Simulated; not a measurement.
# CH2Li (doublet): inputs that go wrong at distance C1–H3 = 2.931 Å

1 input is run for CH2Li (doublet) as typed; the log has to tell whether the result can be used and what must change.

The runs use an electronic-structure code, Gaussian basis; the settings change from run to run.

40 further runs of the same task are left out: 22 for a known fault of the program, 17 that didn't finish, 1 set aside as unsound or not needed.

## (1) The system

The geometry derives from a PBE0/def2-TZVP stationary point (not a proven minimum). One bond is set to the value named and the two fragments are kept rigid.

4 atoms, charge 0, spin multiplicity 2.

Atoms are counted from 1 here; the program's logs count them from 0.

Bond lengths: C1–Li2 1.909 Å, C1–H4 1.100 Å. Angles: Li2–C1–H4 127.2°.

## (2) Input 1

Input file in.yaml:

```yaml
crystal:
  periodic: [false, false, false]
  atoms:
    - {symbol: C, position_ang: [0.000000, -0.070110, 0.514793]}
    - {symbol: Li, position_ang: [0.000000, -0.070110, -1.394222]}
    - {symbol: H, position_ang: [0.000000, 2.264502, 2.286896]}
    - {symbol: H, position_ang: [0.000000, -0.946270, 1.179848]}
basis:
  gaussian: {orbitals: 6-31G}
magnetization: {spin_polarized: true, initial_magnetization: 2}
correlation: {method: ccsdt, electrons: all}
output: {forces: true}
```

On the command line:

```
$ dft run in.yaml --threads 1 --pin off --events-out ev --progress --plain --max-ram 2393MiB
```

Standard output:

```text
Error: a molecule whose nuclei and cores have a total charge of 11 cannot have a net charge of 0 together with 2 unpaired electrons
```

Run time: 0.03 s. Hardware: 1 thread of Arm Neoverse V1, shared host.

**Diagnosis.** The run was refused. The number of unpaired electrons doesn't fit the electron count. Fix: make charge and initial_magnetization agree.

## (3) How the runs ended

| input | level | ended | cause | time |
| --- | --- | --- | --- | --- |
| 1 | CCSDT on UHF/6-31G | refused | the number of unpaired electrons doesn't fit the electron count | 0.03 s |

1 refused.
